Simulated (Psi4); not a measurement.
**C2H5NO (N-methylformamide) at TPSS/cc-pVDZ**

What is the vertical ionisation energy of C2H5NO (N-methylformamide) at TPSS/cc-pVDZ? 

Program for the calculation: Psi4 1.11.

4 further runs of the same task are left out: 2 that didn't finish, 2 set aside as unsound or not needed.

## (1) The structure to begin with

The species is C2H5NO (9 atoms), meant as a singlet with charge 0. SMILES: `CNC=O`. The shape is that of a PBE0-D4/def2-TZVP optimisation. This is one conformer, not always the lowest.

Bond lengths: C1–N2 1.441 Å, N2–C3 1.351 Å, C3–O4 1.209 Å, C1–H5 1.093 Å, C1–H6 1.093 Å, C1–H7 1.089 Å, N2–H8 1.005 Å, C3–H9 1.106 Å. Some angles: C1–N2–C3 122.9°, N2–C3–O4 125.5°, C1–N2–H8 119.4°, C3–N2–H8 117.6°, N2–C1–H5 111.3°, N2–C1–H6 111.3°, N2–C1–H7 107.5°, N2–C3–H9 112.0°, O4–C3–H9 122.5°, H5–C1–H6 108.9°.

## (2) Energy and gradient at TPSS/cc-pVDZ

Input file job.in:

```
memory 1.6 GB

molecule geom {
  C     -0.320000     0.595900    -0.882400
  N     -0.338700    -0.404500     0.154300
  C      0.657300    -0.546900     1.055200
  O      1.660900     0.125800     1.103700
  H     -0.361800     0.139400    -1.874400
  H     -1.155500     1.292800    -0.777800
  H      0.613100     1.148900    -0.787900
  H     -1.123200    -1.028900     0.223800
  H      0.456500    -1.368700     1.768300
  symmetry c1
}

set globals {
  puream true
  e_convergence 1e-09
  d_convergence 1e-08
  scf_type pk
  dft_radial_points 99
  dft_spherical_points 590
}

E, wfn = gradient("tpss/cc-pVDZ", return_wfn=True)
oeprop(wfn, "QUADRUPOLE", "MULLIKEN_CHARGES", "DIPOLE", title="TPSS")
print_variables()
```

Run with:

```sh
$ psi4 job.in job.out -n 1
```

job.out:

```text
[...]
  Running in c1 symmetry.
[...]
  Nuclear repulsion =  122.004319125453534
[...]
  Multiplicity = 1
[...]
  Nalpha       = 16
  Nbeta        = 16
[...]
    Number of basis functions: 81
[...]
   @RKS iter   1:  -208.92150839005382   -1.12247e-01   1.02165e-02 DIIS/ADIIS
[...]
   @RKS iter  12:  -209.24497094986276   -3.32534e-12   2.38281e-09 DIIS
[...]
    Orbital Energies [Eh]
    ---------------------
    Doubly Occupied:
       1A    -18.855250     2A    -14.140327     3A    -10.081223
       4A    -10.035026     5A     -0.960467     6A     -0.861953
       7A     -0.664306     8A     -0.543280     9A     -0.495539
      10A     -0.410676    11A     -0.409914    12A     -0.364175
      13A     -0.345163    14A     -0.336634    15A     -0.215918
      16A     -0.203132
[...]
  @RKS Final Energy:  -209.24497094986276
   => Energetics <=
    Nuclear Repulsion Energy =            122.0043191254535344
    One-Electron Energy =                -525.2414490944481713
    Two-Electron Energy =                 222.3072475912264281
    DFT Exchange-Correlation Energy =     -28.3150885720945631
    Empirical Dispersion Energy =           0.0000000000000000
    VV10 Nonlocal Energy =                  0.0000000000000000
    Total Energy =                       -209.2449709498627612
[...]
  -Total Gradient:
     Atom            X                  Y                   Z
    ------   -----------------  -----------------  -----------------
       1        0.000696116839    -0.002276428119     0.002907294731
       2        0.005289786056    -0.000499967913     0.004614675343
       3        0.007771608857     0.012337551667    -0.007157720980
       4       -0.026471086080    -0.018254869206    -0.000702787179
       5        0.000693705365     0.003382609040     0.007859556937
       6        0.006692219868    -0.005341274152    -0.000423618380
       7       -0.007309678325    -0.003316901955    -0.001866778513
       8        0.009522447131     0.006963171465    -0.000212575819
       9        0.003115553878     0.007004667480    -0.005015338313
[...]
 Multipole Moments:
 ------------------------------------------------------------------------------------
     Multipole            Electronic (a.u.)      Nuclear  (a.u.)        Total (a.u.)
 ------------------------------------------------------------------------------------
 L = 1.  Multiply by 2.5417464519 to convert [e a0] to [Debye]
 Dipole X            :          2.1152692           -3.3928353           -1.2775661
 Dipole Y            :         -0.8327152            0.4024922           -0.4302229
 Dipole Z            :          2.4666119           -2.9752147           -0.5086027
 Magnitude           :                                                    1.4408136
 L = 2.  Multiply by 1.3450342976 to convert [e a0^2] to [Debye ang]
 Quadrupole XX       :       -109.5746279           90.8897972          -18.6848308
 Quadrupole XY       :          2.1577080           -1.8306132            0.3270948
[...]
  Mulliken Charges: (a.u.)
   Center  Symbol    Alpha    Beta     Spin     Total
       1     C     2.97480  2.97480  0.00000  0.05041
       2     N     3.57879  3.57879  0.00000 -0.15758
       3     C     2.90742  2.90742  0.00000  0.18516
       4     O     4.13448  4.13448  0.00000 -0.26897
       5     H     0.48192  0.48192  0.00000  0.03617
       6     H     0.48175  0.48175  0.00000  0.03650
       7     H     0.47253  0.47253  0.00000  0.05494
       8     H     0.45965  0.45965  0.00000  0.08070
       9     H     0.50866  0.50866  0.00000 -0.01733
   Total alpha = 16.00000, Total beta = 16.00000, Total charge =  0.00000
[...]
```

Run time: 51 s. Hardware: 1 thread of Intel Xeon Platinum 8488C (Sapphire Rapids), shared host; peak memory 1 GiB.

## (3) The doublet cation

Input file c2h5no.in:

```
memory 1600 MB

molecule m {
  1 2
  C     -0.320000     0.595900    -0.882400
  N     -0.338700    -0.404500     0.154300
  C      0.657300    -0.546900     1.055200
  O      1.660900     0.125800     1.103700
  H     -0.361800     0.139400    -1.874400
  H     -1.155500     1.292800    -0.777800
  H      0.613100     1.148900    -0.787900
  H     -1.123200    -1.028900     0.223800
  H      0.456500    -1.368700     1.768300
  symmetry c1
  no_reorient
  no_com
}

set reference uks
set puream true
set e_convergence 1e-09
set d_convergence 1e-08
set scf_type pk
set dft_radial_points 99
set dft_spherical_points 590
set maxiter 200

energy_value, wavefunction = gradient('tpss/cc-pVDZ', return_wfn=True)
oeprop(wavefunction, 'MULLIKEN_CHARGES', 'QUADRUPOLE', 'WIBERG_LOWDIN_INDICES')
print_variables()
```

Run with:

```sh
$ psi4 -n 1 c2h5no.in c2h5no.out
```

c2h5no.out, shortened:

```text
[...]
  Running in c1 symmetry.
[...]
  Nuclear repulsion =  122.004319125453534
[...]
  Multiplicity = 2
[...]
  Nalpha       = 16
  Nbeta        = 15
[...]
    Number of basis functions: 81
[...]
   @UKS iter   1:  -208.70167855541516    1.07582e-01   7.69781e-03 DIIS/ADIIS
[...]
   @UKS iter  19:  -208.90042270634606   -1.39266e-12   8.41584e-09 DIIS
[...]
   @S^2 Observed:                7.632859639E-01
[...]
  @UKS Final Energy:  -208.90042270634606
   => Energetics <=
    Nuclear Repulsion Energy =            122.0043191254535344
    One-Electron Energy =                -516.2073589242119169
    Two-Electron Energy =                 213.2534708149734115
    DFT Exchange-Correlation Energy =     -27.9508537225611100
    Empirical Dispersion Energy =           0.0000000000000000
    VV10 Nonlocal Energy =                  0.0000000000000000
    Total Energy =                       -208.9004227063460633
[...]
  -Total Gradient:
     Atom            X                  Y                   Z
    ------   -----------------  -----------------  -----------------
       1       -0.009469681584    -0.011095083851    -0.008103476527
       2       -0.009958492279    -0.011843362869     0.027649868831
       3        0.027524775075     0.039574608343    -0.015304448511
       4       -0.033229845519    -0.028941133421     0.000448385543
       5        0.007007010283     0.010592071044     0.007565074561
       6        0.009462570419    -0.004873670434     0.000378167396
       7       -0.006141028399    -0.005153961900    -0.000451743544
       8        0.017912941135     0.011628171427    -0.004517677845
       9       -0.003111707262     0.000115458381    -0.007669555936
[...]
 Multipole Moments:
 ------------------------------------------------------------------------------------
[...]
```

It took 1.8 min on 1 thread of Intel Xeon Platinum 8488C (Sapphire Rapids), shared host; peak memory 1 GiB.

## (4) Summary of results

Level: TPSS/cc-pVDZ.

| quantity | value |
| --- | --- |
| singlet C2H5NO: total energy | -209.24497 Eh |
| singlet C2H5NO: dipole moment | 3.66 D |
| singlet C2H5NO: HOMO energy | -5.53 eV |
| singlet C2H5NO: LUMO energy | 0.24 eV |
| singlet C2H5NO: HOMO–LUMO gap | 5.77 eV |
| singlet C2H5NO: largest force on an atom | 1.654 eV/Å |
| doublet cation: total energy | -208.90042 Eh |
| doublet cation: HOMO energy (highest over α and β) | -13.40 eV |
| doublet cation: LUMO energy (lowest over α and β) | -12.96 eV |
| doublet cation: ⟨S²⟩ | 0.763 |
| doublet cation: largest force on an atom | 2.601 eV/Å |
| vertical ionisation energy (to the doublet cation) | 9.376 eV |

**Reading.** Removing an electron at fixed nuclei costs 9.38 eV (905 kJ/mol). The largest force (singlet C2H5NO) is 1.65 eV/Å: the shape isn't a stationary point for this species at this level. The negative HOMO energy of the first species, 5.53 eV, lies 3.85 eV below that difference. Mulliken charges (singlet C2H5NO) run from -0.27 on O4 to +0.19 on C3; they depend strongly on the basis.
